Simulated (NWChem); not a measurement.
# One shape, several levels: doublet C3H8S+

We compute a comparison of 3 runs (U-wB97X/cc-pVDZ, UB2PLYP/cc-pVDZ, UCAM-B3LYP/cc-pVDZ) of doublet C3H8S+. 

The results are computed with NWChem 7.3.0.

## (1) The structure to begin with

C3H8S+: 12 atoms, total charge +1, spin state doublet. As SMILES of the parent species, `CC(C)S`. The coordinates come from a PBE0-D4/def2-TZVP relaxation. That shape belongs to the parent species and isn't relaxed for this state.

Bond lengths: C1–C2 1.518 Å, C2–C3 1.518 Å, C2–S4 1.822 Å, C1–H5 1.090 Å, C1–H6 1.094 Å, C1–H7 1.094 Å, C2–H8 1.095 Å, C3–H9 1.095 Å, C3–H10 1.094 Å, C3–H11 1.090 Å, S4–H12 1.344 Å. Some angles: C1–C2–C3 112.3°, C1–C2–S4 111.9°, C3–C2–S4 111.9°, C1–C2–H8 109.0°, C3–C2–H8 109.0°, S4–C2–H8 102.2°, C2–C1–H5 111.4°, C2–C1–H6 110.6°, C2–C1–H7 110.4°, C2–C3–H9 110.4°.

## (2) A single-point energy at U-wB97X/cc-pVDZ (run 1)

c3h8s.xyz

```xyz
12

C     -0.718200     0.903300    -0.645500
C      0.229200    -0.261600    -0.424100
C      0.999400    -0.139100     0.877800
S     -0.623700    -1.866000    -0.560300
H     -1.246200     0.810700    -1.595000
H     -1.464100     0.948900     0.153100
H     -0.167900     1.849300    -0.642300
H      0.939900    -0.306500    -1.256300
H      1.569200     0.795200     0.898300
H      0.314200    -0.130300     1.730200
H      1.691000    -0.971700     1.009800
H     -1.445700    -1.687500     0.488200
```

c3h8s.nw

```
start c3h8s
memory total 2200 mb
charge 1

geometry units angstrom noautosym nocenter noautoz
   load c3h8s.xyz
end

basis spherical bse
   * library cc-pVDZ
end

dft
   xc wb97x
   mult 2
   grid fine
   convergence energy 1e-08
   maxiter 100
   mulliken
end

task dft energy
```

The run is started by

```bash
$ nwchem c3h8s.nw > c3h8s.out
```

The log of the run:

```text
Northwest Computational Chemistry Package (NWChem) 7.3.0
             --------------------------------------------------------

           Job information
           ---------------

    nwchem branch   = 7.3.0
    use scalapack   = T
    input           = c3h8s.nw
    prefix          = c3h8s.
    data base       = ./c3h8s.db
    status          = startup
    nproc           =        1

           Memory information
           ------------------

[... 5 lines left out ...]
    hardfail = no
[... 35 lines left out ...]
            Nuclear Dipole moment (a.u.)
[... 109 lines left out ...]
          Convergence on density requested:  1.00D-05
[... 32 lines left out ...]
          Convergence aids based upon iterative change in
[... 31 lines left out ...]
 2-e energy   =     338.985371
[... 93 lines left out ...]
           Coulomb energy =      394.073186084762
[... 708 lines left out ...]
                     DFT Final Beta Molecular Orbital Analysis
[... 806 lines left out ...]
     Multipole analysis of the density
     ---------------------------------

     L   x y z        total         alpha         beta         nuclear
     -   - - -        -----         -----         ----         -------
     0   0 0 0      1.000000    -21.000000    -20.000000     42.000000

     1   1 0 0     -0.662612      6.568411      5.480030    -12.711053
[... 8 lines of this table left out ...]
     2   0 0 2    -20.631864    -52.304531    -49.898422     81.571089

 Task  times  cpu:      224.6s     wall:      224.6s
 Total times  cpu:      224.7s     wall:      224.7s
```

Wall time 3.8 min (1 thread of Intel Xeon Platinum 8259CL at 2.50GHz (Skylake/Cascade Lake), shared host); peak memory 0.12 GiB.

## (3) The energy at UB2PLYP/cc-pVDZ (run 2)

c3h8s.nw

```
start c3h8s
title "C3H8S"
memory stack 880 mb heap 220 mb global 1100 mb
charge 1

geometry noautosym nocenter noautoz
   C     -0.718200     0.903300    -0.645500
   C      0.229200    -0.261600    -0.424100
   C      0.999400    -0.139100     0.877800
   S     -0.623700    -1.866000    -0.560300
   H     -1.246200     0.810700    -1.595000
   H     -1.464100     0.948900     0.153100
   H     -0.167900     1.849300    -0.642300
   H      0.939900    -0.306500    -1.256300
   H      1.569200     0.795200     0.898300
   H      0.314200    -0.130300     1.730200
   H      1.691000    -0.971700     1.009800
   H     -1.445700    -1.687500     0.488200
end

basis spherical bse
   * library cc-pVDZ
end

dft
   xc hfexch 0.53 becke88 0.47 lyp 0.73 mp2 0.27
   dftmp2 semidirect
   mult 2
   grid fine
   convergence energy 1e-08
   iterations 100
   mulliken
   noprint "final vectors analysis"
end

mp2
   freeze core 8
end

task dft energy
```

The run is started by

```bash
$ nwchem c3h8s.nw > c3h8s.out
```

The log of the run:

```text
Northwest Computational Chemistry Package (NWChem) 7.3.0
             --------------------------------------------------------

           Job information
           ---------------

    nwchem branch   = 7.3.0
    use scalapack   = T
    input           = c3h8s.nw
    prefix          = c3h8s.
    data base       = ./c3h8s.db
    status          = startup
    nproc           =        1

           Memory information
           ------------------

[... 5 lines left out ...]
    hardfail = no
[... 131 lines left out ...]
  convergence criterion.
[... 37 lines left out ...]
          Spatial weights used:  Erf1
[... 33 lines left out ...]
 Total energy =    -508.875060
[... 89 lines left out ...]
         Total DFT energy =     -516.532563827643
[... 3 lines left out ...]
 Nuclear repulsion energy =      170.634572135052
[... 163 lines left out ...]
 Semi-direct pass number   1 of   1  for UHF beta        at      108.9s
 Done moints_semi at      119.6s
 Done maket at      120.0s
 Done multipass loop at      120.0s

          -------------------------------------------
          DFT energy                    -516.532563827643
          Unscaled MP2 energy             -0.669274982305
          Total DFT+MP2 energy          -516.713268072865
          -------------------------------------------

 -----------------------
 Task  times  cpu:      119.9s     wall:      119.9s
 Total times  cpu:      120.0s     wall:      120.0s
```

It took 2 min on 1 thread of Intel Xeon Platinum 8259CL at 2.50GHz (Skylake/Cascade Lake), shared host; peak memory 0.3 GiB.

## (4) The energy at UCAM-B3LYP/cc-pVDZ (run 3)

Changes to c3h8s.xyz since step 2:

```diff
@@ -1,3 +1,3 @@
 12
-
+C3H8S
 C     -0.718200     0.903300    -0.645500
```

c3h8s.nw

```
start c3h8s
title "C3H8S"
memory stack 880 mb heap 220 mb global 1100 mb
charge 1

geometry units angstroms noautosym nocenter noautoz
  load c3h8s.xyz
end

basis spherical bse
  C library cc-pVDZ
  S library cc-pVDZ
  H library cc-pVDZ
end

dft
  xc xcamb88 1.00 lyp 0.81 vwn_5 0.19 hfexch 1.00
  cam 0.33 cam_alpha 0.19 cam_beta 0.46
  mult 2
  grid fine
  convergence energy 1e-08
  direct
  iterations 100
  mulliken
end

task dft energy
```

The run is started by

```bash
$ nwchem c3h8s.nw > c3h8s.out
```

The log of the run:

```text
Northwest Computational Chemistry Package (NWChem) 7.3.0
             --------------------------------------------------------

           Job information
           ---------------

    nwchem branch   = 7.3.0
    use scalapack   = T
    input           = c3h8s.nw
    prefix          = c3h8s.
    data base       = ./c3h8s.db
    status          = startup
    nproc           =        1

           Memory information
           ------------------

[... 5 lines left out ...]
    hardfail = no
[... 38 lines left out ...]
            Nuclear Dipole moment (a.u.)
[... 105 lines left out ...]
          Convergence on density requested:  1.00D-05
[... 32 lines left out ...]
          Convergence aids based upon iterative change in
[... 31 lines left out ...]
 2-e energy   =     338.985371
[... 93 lines left out ...]
           Coulomb energy =      394.089640746680
[... 708 lines left out ...]
                     DFT Final Beta Molecular Orbital Analysis
[... 806 lines left out ...]
     Multipole analysis of the density
     ---------------------------------

     L   x y z        total         alpha         beta         nuclear
     -   - - -        -----         -----         ----         -------
     0   0 0 0      1.000000    -21.000000    -20.000000     42.000000

     1   1 0 0     -0.651836      6.567693      5.491524    -12.711053
[... 8 lines of this table left out ...]
     2   0 0 2    -20.706842    -52.370513    -49.907418     81.571089

 Task  times  cpu:      256.2s     wall:      256.2s
 Total times  cpu:      256.3s     wall:      256.3s
```

Run time: 4.3 min. Hardware: 1 thread of Intel Xeon Platinum 8259CL at 2.50GHz (Skylake/Cascade Lake), shared host; peak memory 0.12 GiB.

## (5) Overview of the runs

| run | level | frozen core orbitals | energy (Eh) | HOMO energy (eV) | LUMO energy (eV) | ⟨S²⟩ | wall time |
| --- | --- | --- | --- | --- | --- | --- | --- |
| 1 | U-wB97X/cc-pVDZ | – | -516.964698 | -17.49 | -9.26 | 0.754 | 3.8 min |
| 2 | UB2PLYP/cc-pVDZ | 8 | -516.713268 | – | – | 0.756 | 2 min |
| 3 | UCAM-B3LYP/cc-pVDZ | – | -516.927603 | -16.44 | -10.21 | 0.754 | 4.3 min |

## (6) What came out

| quantity | value |
| --- | --- |
| run 3: total energy | -516.92760 Eh |
| run 3: HOMO energy (highest over α and β) | -16.44 eV |
| run 3: LUMO energy (lowest over α and β) | -10.21 eV |
| run 3: ⟨S²⟩ | 0.754 |

What this shows: Totals of different functionals can't be ranked against each other. All runs together took 10 min, the longest 4.3 min.
